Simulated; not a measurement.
Intended: ClNa, charge -1, doublet, at the geometry of the source list (a state made from the parent by changing its charge; the spin is typed, not shown lowest) (a gas-phase anion, which may not be bound at this level), PBE0/cc-pVTZ.

Here is a job for the program.
Input:
```yaml
crystal:
  periodic: [false, false, false]
  atoms:
    - {symbol: Na, position_ang: [-0.68920000, -0.60870000, -0.64730000]}
    - {symbol: Cl, position_ang: [0.68920000, 0.60870000, 0.64730000]}
basis:
  gaussian:
    orbitals: cc-pVTZ
hamiltonian:
  xc: pbe0
total_charge: -1.5
magnetization: {spin_polarized: true, initial_magnetization: 1}
```

Output, abridged:

```
Error: invalid value for `total_charge`: a molecule in open space takes a whole number
```

Q: Find the mistake and give the fix.

A: The charge isn't a whole number. The program stops before any SCF cycle: `Error: invalid value for 'total_charge': a molecule in open space takes a whole number`. Mend: a whole number.
```diff
   xc: pbe0
-total_charge: -1.5
+total_charge: -1
 magnetization: {spin_polarized: true, initial_magnetization: 1}
```
The mended run converges to -622.35483 Eh.
